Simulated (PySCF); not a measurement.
Isomers of C3H6Cl2.

All values: B3LYP/def2-SVPD (PySCF) at PBE0-D3(BJ)/def2-SVP geometries, gas phase, one conformer each. Core orbitals are frozen in the response; Δα² is half the sum of the squared differences of the principal polarisabilities.

(1) Rank by dipole moment, lowest first.
A. `[Cl:1][CH2:2][CH2:3][CH2:4][Cl:5]` with Cl1–C2–C3–C4 63°, C2–C3–C4–Cl5 63° (1,3-dichloropropane)
B. `[CH3:1][C@@H:2]([Cl:3])[CH2:4][Cl:5]` with C1–C2–C4–Cl5 65° (1,2-dichloropropane)
C. `[CH3:1][CH2:2][CH:3]([Cl:4])[Cl:5]` with C1–C2–C3–Cl4 -62°

(2) Rank by polarisability anisotropy Δα, highest first.
A. `[CH3:1][C@@H:2]([Cl:3])[CH2:4][Cl:5]` with C1–C2–C4–Cl5 65°
B. `[Cl:1][CH2:2][CH2:3][CH2:4][Cl:5]` with Cl1–C2–C3–C4 63°, C2–C3–C4–Cl5 63° (1,3-dichloropropane)
C. `ClC(C)(C)Cl`

Answers

(1) B (0.55 D), C (2.12 D), A (2.32 D).

(2) A (3.84 Å³), B (1.98 Å³), C (1.52 Å³).

All values together:

```
        SMILES  μ (D)  HOMO (eV)  LUMO (eV)  α (Å³)  Δα (Å³)  ΔSCF removal energy (eV)
     CCC(Cl)Cl   2.12      -8.43      -0.40    9.89     1.87                     10.77
       ClCCCCl   2.32      -8.24       0.17    9.84     1.98                     10.43
   CC(C)(Cl)Cl   2.35      -8.27      -0.41    9.98     1.52                     10.70
C[C@@H](Cl)CCl   0.55      -8.40      -0.31   10.04     3.84                     10.64
```

Conformers: `[CH3:1][CH2:2][CH:3]([Cl:4])[Cl:5]` with C1–C2–C3–Cl4 -62°; `[Cl:1][CH2:2][CH2:3][CH2:4][Cl:5]` with Cl1–C2–C3–C4 63°, C2–C3–C4–Cl5 63°; `[CH3:1][C@@H:2]([Cl:3])[CH2:4][Cl:5]` with C1–C2–C4–Cl5 65°.

Time and hardware: 4 timed runs behind this (TDDFT B3LYP/def2-SVPD; inputs of 11 atoms) took 60 s to 2.6 min of wall time each, on one thread of Arm Neoverse N1 or Arm Neoverse V1 (where recorded). Some hosts were shared with other jobs.
